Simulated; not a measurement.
Gas-phase enthalpy of formation at 298 K, by the atomisation route, of O=C(O)C(F)(F)F (SMILES; C2HF3O2). Geometries: B3LYP-D3(BJ)/def2-TZVP minima from the program, one conformer each, not searched for the lowest. Valence correlation only, unless marked. UHF or UKS for open shells. No spin-orbit coupling. Non-relativistic. CBS(X,Y): correlation extrapolated as X^-3; Hartree-Fock from the larger set. The bracket is a focal-point correction in the basis named. Thermal terms are rigid-rotor harmonic-oscillator values from B3LYP-D3(BJ) frequencies at 298.15 K and 1 atm. 1 Eh = 627.5095 kcal/mol.

```csv
species,count,"E, RI-MP2/CBS(cc-pVTZ,cc-pVQZ)+[CCSD(T)-MP2]/cc-pVTZ (Eh)","E, PBE/def2-TZVPD (Eh)",measured ΔHf at 0 K (kcal/mol),H(298) - H(0) of the element (kcal/mol)
O=C(O)C(F)(F)F,1,-526.41711,-526.52284,-,-
C atom,2,-37.79136,-37.79605,169.98,0.25
F atom,3,-99.66587,-99.67049,18.47,1.05
H atom,1,-0.49995,-0.49962,51.63,1.01
O atom,2,-75.00444,-75.01069,58.99,1.04
```

Molecule: zero-point energy 24.30, H(298) - H(0) 4.50 kcal/mol. The route leaves out scalar relativity and anharmonic zero-point terms, the atoms' spin-orbit terms, and in the frozen-core level the core correlation. Atomic data: G2/97 table in ASE.

Measured: -246.5 kcal/mol (CRC Handbook, as tabulated in the package chemicals). This is an older compilation, not checked against later work.

**Question.** Work out De, D0 and ΔHf at 0 and 298 K at both levels, and their errors against the measured value.

**Answer.** 
The atoms' values sum to 564.98 (0 K) and 6.74 (thermal), in kcal/mol.
- RI-MP2/CBS(cc-pVTZ,cc-pVQZ)+[CCSD(T)-MP2]/cc-pVTZ: De = 833.30; D0 = 833.30 - 24.30 = 809.00; ΔHf(0 K) = 564.98 - 809.00 = -244.02; ΔHf(298 K) = -244.02 + 4.50 - 6.74 = -246.26; error +0.2.
- PBE/def2-TZVPD: De = 877.43; D0 = 877.43 - 24.30 = 853.13; ΔHf(0 K) = 564.98 - 853.13 = -288.15; ΔHf(298 K) = -288.15 + 4.50 - 6.74 = -290.39; error -43.9.
